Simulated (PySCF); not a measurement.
# One shape, several levels: CH2S (SMILES C=S)

Wanted: a comparison of 5 runs (HF/3-21G, B3LYP/def2-TZVPP, CAM-B3LYP/def2-TZVPP, wB97X/def2-TZVPP, SCS-MP2/def2-TZVPP) of CH2S. The job is set up through a Python script.

The results are computed with PySCF 2.14.0.

1 further run of the same task is left out (set aside as unsound or not needed).

### 1 The system as given

CH2S has 4 atoms, charge 0, and is taken as a singlet. SMILES: `C=S`. One bond was lengthened or shortened from a relaxed shape.

Bond lengths: C1–S2 1.599 Å, C1–H3 1.090 Å, C1–H4 1.254 Å. Angles: S2–C1–H3 122.2°, S2–C1–H4 122.2°, H3–C1–H4 115.6°.

### 2 A single-point energy at HF/3-21G (run 1)

Contents of input.py:

```python
from pyscf import gto, scf

mol = gto.Mole()
mol.atom = '''
C     -0.140743    -0.003228     0.224526
S      2.513358     0.922889     1.334362
H     -1.796068    -0.274876     1.421233
H     -0.453950    -0.464325    -2.078699
'''
mol.verbose = 3
mol.max_memory = 1860
mol.charge = 0
mol.basis = '3-21g'
mol.unit = 'bohr'
mol.build()

hf = scf.RHF(mol)
hf.conv_tol = 1e-10
hf.kernel()
if not hf.converged:
    hf = hf.newton().run(hf.mo_coeff, hf.mo_occ)

e_final = hf.e_tot
print('E(%s) = %.9f' % ('HF', e_final))
```

Launch:

```
$ OMP_NUM_THREADS=1 python input.py
```

The log of the run:

```text
converged SCF energy = -434.318614652709
E(HF) = -434.318614653
```

It took 1.2 s on 1 thread of Intel Xeon at 2.70GHz, shared host; peak memory 0.1 GiB.

### 3 A single-point energy at B3LYP/def2-TZVPP (run 2)

Contents of start.xyz:

```xyz
4

C     -0.074478    -0.001708     0.118814
S      1.330012     0.488372     0.706114
H     -0.950438    -0.145458     0.752084
H     -0.240220    -0.245710    -1.100000
```

Contents of run.py:

```python
from pyscf import gto, dft

mol = gto.M(
    atom='start.xyz',
    spin=0,
    verbose=4,
    max_memory=1860,
    charge=0,
    basis='def2-tzvpp',
)

mf = dft.RKS(mol, xc='b3lyp')
mf.conv_tol = 1e-10
mf.grids.level = 5
mf.kernel()
if not mf.converged:
    mf = mf.newton().run(mf.mo_coeff, mf.mo_occ)

energy = mf.e_tot
print(f'total energy: {energy:.8f} hartree')
```

Launch:

```
$ OMP_NUM_THREADS=1 python run.py
```

The log of the run:

```text
PySCF version 2.14.0

[... 70 lines left out ...]
converged SCF energy = -437.498645255709
total energy: -437.49864526 hartree
```

Run time: 13 s. Hardware: 1 thread of Intel Xeon at 2.70GHz, shared host; peak memory 0.49 GiB.

Runs 3 to 4 aren't shown in full; the table further down has their settings and results.

### 4 A single-point energy at SCS-MP2/def2-TZVPP (run 5)

Contents of run.py:

```python
from pyscf import gto, mp

mol = gto.M(
    atom=[
    ('C', (-0.074478, -0.001708, 0.118814)),
    ('S', (1.330012, 0.488372, 0.706114)),
    ('H', (-0.950438, -0.145458, 0.752084)),
    ('H', (-0.240220, -0.245710, -1.100000)),
],
    basis='def2-tzvpp',
    verbose=3,
    max_memory=1860,
)

mf = mol.RHF()
mf.conv_tol = 1e-10
mf.kernel()
if not mf.converged:
    mf = mf.newton().run(mf.mo_coeff, mf.mo_occ)

pt = mp.MP2(mf, frozen=6).run()
energy = mf.e_tot + 1.2 * pt.e_corr_os + pt.e_corr_ss / 3
print('E = %.10f Eh' % energy)
```

Launch:

```
$ OMP_NUM_THREADS=1 python run.py
```

The log of the run:

```text
converged SCF energy = -436.537392342445
E(RMP2) = -436.874346437786  E_corr = -0.336954095341513
E(SCS-RMP2) = -436.875162376638  E_corr = -0.337770034193069
E = -436.8751623766 Eh
```

It took 3.6 s on 1 thread of Intel Xeon at 2.70GHz, shared host; peak memory 0.24 GiB.

### 5 All runs side by side

| run | level | integration grid | frozen core orbitals | energy (Eh) | dipole moment (D) of the reference | HOMO energy (eV) | LUMO energy (eV) | wall time |
| --- | --- | --- | --- | --- | --- | --- | --- | --- |
| 1 | HF/3-21G | – | – | -434.318615 | 2.24 | -9.55 | 1.43 | 1.2 s |
| 2 | B3LYP/def2-TZVPP | 5 | – | -437.498645 | 1.55 | -6.48 | -2.74 | 13 s |
| 3 | CAM-B3LYP/def2-TZVPP | 5 | – | -437.462127 | 1.62 | -8.04 | -1.33 | 24 s |
| 4 | wB97X/def2-TZVPP | 5 | – | -437.458241 | 1.70 | -9.08 | -0.29 | 20 s |
| 5 | SCS-MP2/def2-TZVPP | – | 6 | -436.875162 | 1.98 | -9.51 | 1.28 | 3.6 s |

### 6 Outcome

| quantity | value |
| --- | --- |
| run 5: total energy | -436.87516 Eh |
| run 5: dipole moment (Hartree–Fock density) | 1.98 D |
| run 5: HOMO energy (Hartree–Fock orbitals) | -9.51 eV |
| run 5: LUMO energy (Hartree–Fock orbitals) | 1.28 eV |
| run 5: HOMO–LUMO gap (Hartree–Fock orbitals) | 10.78 eV |
| run 5: correlation energy (6 core orbitals frozen) | -337.8 mEh |

**Reading.** Over runs 1, 2, 3, 4 the dipole moment (its size) runs from 1.55 D (B3LYP/def2-TZVPP) to 2.24 D (HF/3-21G). The two ends differ in method and basis. Over runs 1, 2, 3, 4 the HOMO–LUMO gap runs from 3.74 eV (B3LYP/def2-TZVPP) to 10.99 eV (HF/3-21G). Totals of different functionals can't be ranked against each other. All runs together took 62 s, the longest 24 s.
